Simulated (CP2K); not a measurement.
# BH2 (boron dihydride) at AM1, part 2 of 2

CP2K 2026.2. Earlier steps stand in the parts before.

**3. The singlet cation**

Input file molecule.inp:

```
&GLOBAL
   PROJECT_NAME molecule
   RUN_TYPE ENERGY
   PRINT_LEVEL MEDIUM
&END GLOBAL
&FORCE_EVAL
   METHOD QUICKSTEP
   &DFT
      CHARGE 1
      &QS
         METHOD AM1
         EPS_DEFAULT 1.0E-10
         &SE
            &COULOMB
               CUTOFF [angstrom] 50
               RC_RANGE [angstrom] 0
            &END COULOMB
            &EXCHANGE
               CUTOFF [angstrom] 50
               RC_RANGE [angstrom] 0
            &END EXCHANGE
         &END SE
      &END QS
      &POISSON
         PERIODIC NONE
         POISSON_SOLVER ANALYTIC
      &END POISSON
      &SCF
         SCF_GUESS ATOMIC
         EPS_SCF 1.0E-06
         MAX_SCF 30
         &OT
            MINIMIZER DIIS
            PRECONDITIONER FULL_ALL
         &END OT
         &OUTER_SCF
            EPS_SCF 1.0E-06
            MAX_SCF 10
         &END OUTER_SCF
      &END SCF
      &PRINT
         &MOMENTS
            PERIODIC F
            REFERENCE COM
            MAX_MOMENT 1
         &END MOMENTS
         &MO_CUBES
            NLUMO 1
            NHOMO -1
            WRITE_CUBE F
         &END MO_CUBES
         &HIRSHFELD OFF
         &END HIRSHFELD
      &END PRINT
   &END DFT
   &SUBSYS
      &CELL
         ABC 12.8 13.9 12.7
         PERIODIC NONE
      &END CELL
      &COORD
         B      0.265070    -0.167660     0.129730
         H      0.292070     1.014920     0.270850
         H     -0.557150    -0.847260    -0.400590
      &END COORD
      &TOPOLOGY
         &CENTER_COORDINATES
         &END CENTER_COORDINATES
      &END TOPOLOGY
   &END SUBSYS
&END FORCE_EVAL
```

Launch:

```sh
$ OMP_NUM_THREADS=1 cp2k.psmp -i molecule.inp -o molecule.out
```

The log of the run:

```text
CP2K| version string:                                       CP2K version 2026.2
 CP2K| Input file name                                              molecule.inp

 GLOBAL| Basis set file name                                           BASIS_SET
 GLOBAL| Potential file name                                           POTENTIAL
 GLOBAL| Coordinate file name                                      __STD_INPUT__
 GLOBAL| Method name                                                        CP2K
 GLOBAL| Project name                                                   molecule
 GLOBAL| Run type                                                         ENERGY
 GLOBAL| FFT library                                                       FFTW3
 GLOBAL| Diagonalization library                                       ScaLAPACK
 GLOBAL| Global print level                                               MEDIUM
 GLOBAL| Total number of message passing processes                             1
 GLOBAL| Number of threads for this process                                    1
 GLOBAL| CPU model name                     Intel(R) Xeon(R) Processor @ 2.70GHz

 CELL| Volume [angstrom^3]:                                          2259.584000
 CELL| Vector a [angstrom]:      12.800     0.000     0.000   |a| =    12.800000
 CELL| Vector b [angstrom]:       0.000    13.900     0.000   |b| =    13.900000
 CELL| Vector c [angstrom]:       0.000     0.000    12.700   |c| =    12.700000
 CELL| Angle (b,c), alpha [degree]:                                    90.000000
 CELL| Angle (a,c), beta  [degree]:                                    90.000000
 CELL| Angle (a,b), gamma [degree]:                                    90.000000
 CELL| Numerically orthorhombic:                                             YES
 CELL| Periodicity                                                          NONE

 GENERATE|  Preliminary Number of Bonds generated:                             0
 GENERATE|  Achieved consistency in connectivity generation.

                                   2008 - 2015

 SEMIEMPIRICAL|                             Coulomb Integral cutoff/taper values
 SEMIEMPIRICAL| Cutoff [a.u.]                                             94.486
 SEMIEMPIRICAL| Taper  [a.u.]                                             94.486
 SEMIEMPIRICAL| Range  [a.u.]                                              0.000

 SEMIEMPIRICAL|                            Exchange Integral cutoff/taper values
 SEMIEMPIRICAL| Cutoff [a.u.]                                             94.486
 SEMIEMPIRICAL| Taper  [a.u.]                                             94.486
 SEMIEMPIRICAL| Range  [a.u.]                                              0.000

 ATOMIC KIND INFORMATION

  1. Atomic kind: B                                     Number of atoms:       1

     Orbital Basis Set                                              Boron_STO-6G

       Number of orbital shell sets:                                           2
       Number of orbital shells:                                               2
       Number of primitive Cartesian functions:                               12
       Number of Cartesian basis functions:                                    4
       Number of spherical basis functions:                                    4
       Norm type:                                                              2

     AE Potential information for                                          Boron
       Gaussian exponent of the core charge distribution:               2.974420
       Electronic configuration (s p d ...):                       2   1   0   0

  2. Atomic kind: H                                     Number of atoms:       2

     Orbital Basis Set                                           Hydrogen_STO-6G

       Number of orbital shell sets:                                           1
       Number of orbital shells:                                               1
       Number of primitive Cartesian functions:                                6
       Number of Cartesian basis functions:                                    1
       Number of spherical basis functions:                                    1
       Norm type:                                                              2

     AE Potential information for                                       Hydrogen
       Gaussian exponent of the core charge distribution:              12.500000
       Electronic configuration (s p d ...):                       1   0   0   0

 MOLECULE KIND INFORMATION

 All atoms are their own molecule, skipping detailed information

 TOTAL NUMBERS AND MAXIMUM NUMBERS

  Total number of            - Atomic kinds:                                   2
                             - Atoms:                                          3
                             - Shell sets:                                     4
                             - Shells:                                         4
                             - Primitive Cartesian functions:                 24
                             - Cartesian basis functions:                      6
                             - Spherical basis functions:                      6

  Maximum angular momentum of the orbital basis functions:                     1

 MODULE QUICKSTEP: ATOMIC COORDINATES IN ANGSTROM

   Atom Kind Element         X             Y             Z       Z(eff)     Mass
      1    1 B     5      6.797610      6.698510      6.544600   3.0000  10.8110
      2    2 H     1      6.824610      7.881090      6.685720   1.0000   1.0079
      3    2 H     1      5.975390      6.018910      6.014280   1.0000   1.0079

 SCF PARAMETERS         Density guess:                                    ATOMIC
                        --------------------------------------------------------
                        max_scf:                                              30
                        max_scf_history:                                       0
                        max_diis:                                              4
                        --------------------------------------------------------
                        eps_scf:                                        1.00E-06
                        eps_scf_history:                                0.00E+00
                        eps_diis:                                       0.00E+00
                        eps_eigval:                                     1.00E-05
                        --------------------------------------------------------
                        level_shift [a.u.]:                             0.000000
                        --------------------------------------------------------
                        Outer loop SCF in use
                        No variables optimised in outer loop
                        eps_scf                                         1.00E-06
                        max_scf                                               10
                        No outer loop optimization
                        step_size                                       5.00E-01

 PW_GRID| Information for grid number                                          1
 PW_GRID| Cutoff [a.u.]                                                      1.0
 PW_GRID| spherical cutoff:                                                   NO
 PW_GRID|   Bounds   1             -6       5                Points:          12
 PW_GRID|   Bounds   2             -6       5                Points:          12
 PW_GRID|   Bounds   3             -6       5                Points:          12
 PW_GRID| Volume element (a.u.^3)   8.824         Volume (a.u.^3)     15248.4289
 PW_GRID| Grid span                                                    FULLSPACE

 POISSON| Solver                                                        ANALYTIC
 POISSON| Periodicity                                                       NONE

 Extrapolation method: initial_guess

 Number of electrons:                                                          4
 Number of occupied orbitals:                                                  2
 Number of molecular orbitals:                                                 2

 Number of orbital functions:                                                  6
 Number of independent orbital functions:                                      6

 SCF WAVEFUNCTION OPTIMIZATION

  ----------------------------------- OT ---------------------------------------
  Minimizer      : DIIS                : direct inversion
                                         in the iterative subspace
                                         using   7 DIIS vectors
                                         safer DIIS on
  Preconditioner : FULL_ALL            : diagonalization, state selective
  Precond_solver : DEFAULT
  stepsize       :    0.15000000                  energy_gap     :    0.08000000
  eps_taylor     :   0.10000E-15                  max_taylor     :             4
  ----------------------------------- OT ---------------------------------------

  Step     Update method      Time    Convergence         Total energy    Change
  ------------------------------------------------------------------------------
     1 OT DIIS     0.15E+00    0.0     0.42082873        -2.2887822625 -2.29E+00
     2 OT DIIS     0.15E+00    0.0     0.26281728        -2.5531564644 -2.64E-01
     3 OT DIIS     0.15E+00    0.0     0.24444131        -2.6908655170 -1.38E-01
     4 OT SD       0.15E+00    0.0     0.28265393        -2.7360425589 -4.52E-02
     5 OT SD       0.15E+00    0.0     0.31790032        -2.8861278190 -1.50E-01
     6 OT SD       0.15E+00    0.0     0.21477708        -3.0265882849 -1.40E-01
     7 OT DIIS     0.15E+00    0.0     0.13396878        -3.0913196900 -6.47E-02
     8 OT DIIS     0.15E+00    0.0     0.52554336        -2.8623304042  2.29E-01
     9 OT SD       0.15E+00    0.0     0.40218956        -2.9939916077 -1.32E-01
    10 OT DIIS     0.15E+00    0.0     0.37777067        -3.0567742203 -6.28E-02
    11 OT DIIS     0.15E+00    0.0     0.07235114        -3.1280838244 -7.13E-02
    12 OT DIIS     0.15E+00    0.0     0.10033798        -3.1268521322  1.23E-03
    13 OT DIIS     0.15E+00    0.0     0.09352701        -3.1278899127 -1.04E-03
    14 OT SD       0.15E+00    0.0     0.13922139        -3.1329283943 -5.04E-03
    15 OT DIIS     0.15E+00    0.0     0.19567335        -3.1273839405  5.54E-03
    16 OT DIIS     0.15E+00    0.0     0.30931417        -3.0625674055  6.48E-02
    17 OT DIIS     0.15E+00    0.0     0.02325373        -3.1429418036 -8.04E-02
    18 OT DIIS     0.15E+00    0.0     0.01617892        -3.1433733310 -4.32E-04
    19 OT DIIS     0.15E+00    0.0     0.01957550        -3.1432403026  1.33E-04
    20 OT DIIS     0.15E+00    0.0     0.00296304        -3.1437105558 -4.70E-04
    21 OT DIIS     0.15E+00    0.0     0.00057002        -3.1437232092 -1.27E-05
    22 OT DIIS     0.15E+00    0.0     0.00056998        -3.1437238231 -6.14E-07
    23 OT DIIS     0.15E+00    0.0     0.00007505        -3.1437240660 -2.43E-07
    24 OT DIIS     0.15E+00    0.0     0.00000538        -3.1437240725 -6.54E-09
    25 OT DIIS     0.15E+00    0.0     0.00000119        -3.1437240726 -3.88E-11
    26 OT DIIS     0.15E+00    0.0     0.00000043        -3.1437240726 -2.67E-12

  *** SCF run converged in    26 steps ***

  Core-core repulsion energy [eV]:                             60.94871693398993
  Core Hamiltonian energy [eV]:                              -103.43767945769201
  Two-electron integral energy [eV]:                          -86.11223990931042
  Electronic energy [eV]:                                    -146.49379941234722

  Total energy [eV]:                                          -85.54508247835729

  Atomic reference energy [eV]:                                96.91334023920223
  Heat of formation [kcal/mol]:                               262.15827263007259

  outer SCF iter =    1 RMS gradient =   0.43E-06 energy =         -3.1437240726
  outer SCF loop converged in   1 iterations or   26 steps

 POPULATION ANALYSIS

  # Atom   Element   Kind        Atomic population                    Net charge
       1      B         1                 2.180147                      0.819853
       2      H         2                 0.909926                      0.090074
       3      H         2                 0.909927                      0.090073
 # Total charge                           4.000000                      1.000000

 SE_DIPOLE| Dipole type                                             non-periodic
 SE_DIPOLE| Moment [a.u.]          -0.17519960       0.11081385      -0.08574705
 SE_DIPOLE| Moment [Debye]         -0.44531292       0.28166067      -0.21794723
 SE_DIPOLE| Derivative [a.u.]       0.00000000       0.00000000       0.00000000

 *** WARNING in qs_scf_post_se.F:140 :: Printing of MO cube files not ***
 *** implemented for Semi-Empirical method.                           ***

 ENERGY| Total FORCE_EVAL ( QS ) energy [hartree]             -3.143724072590528

 MEMORY| Estimated peak process memory [MiB]                                 187

 -------------------------------------------------------------------------------
 ----                             MULTIGRID INFO                            ----
 -------------------------------------------------------------------------------
 total grid count     :           342              cutoff [a.u.]            1.00

 -------------------------------------------------------------------------------
 -                                                                             -
 -                                T I M I N G                                  -
 -                                                                             -
 -------------------------------------------------------------------------------
 SUBROUTINE                       CALLS  ASD         SELF TIME        TOTAL TIME
                                MAXIMUM       AVERAGE  MAXIMUM  AVERAGE  MAXIMUM
 CP2K                                 1  1.0    0.006    0.006    0.421    0.421
 qs_energies                          1  2.0    0.000    0.000    0.408    0.408
 scf_env_do_scf                       1  3.0    0.000    0.000    0.403    0.403
 scf_env_do_scf_inner_loop           26  4.0    0.003    0.003    0.383    0.383
 qs_scf_new_mos                      26  5.0    0.000    0.000    0.341    0.341
 qs_scf_loop_do_ot                   26  6.0    0.000    0.000    0.340    0.340
 ot_scf_mini                         26  7.0    0.001    0.001    0.327    0.327
 dbcsr_multiply_generic             578 10.3    0.016    0.016    0.305    0.305
 ot_mini                             26  8.0    0.000    0.000    0.218    0.218
 qs_ot_get_derivative                26  9.0    0.000    0.000    0.181    0.181
 make_m2s                          1156 11.3    0.010    0.010    0.141    0.141
 qs_ot_get_derivative_diag           25 10.0    0.001    0.001    0.135    0.135
 make_images                       1156 12.3    0.021    0.021    0.090    0.090
 qs_ot_get_p                         27  7.9    0.000    0.000    0.086    0.086
 multiply_cannon                    578 11.3    0.030    0.030    0.065    0.065
 -------------------------------------------------------------------------------

 -------------------------------------------------------------------------------
```

Run time: 1.7 s. Hardware: 1 thread of Intel Xeon at 2.70GHz, shared host; peak memory 0.19 GiB.

**4. Outcome**

What follows sums up all 2 parts.

Level: AM1.

| quantity | value |
| --- | --- |
| doublet BH2: total energy | -3.44220 Eh |
| doublet BH2: dipole moment | 0.03 D |
| doublet BH2: heat of formation | 74.9 kcal/mol |
| singlet cation: total energy | -3.14372 Eh |
| singlet cation: heat of formation | 262.2 kcal/mol |
| vertical ionisation energy (to the singlet cation) | 8.122 eV |

Removing an electron at fixed nuclei costs 8.12 eV (187 kcal/mol). Only the singlet of the ionised species was computed; a triplet could lie lower.
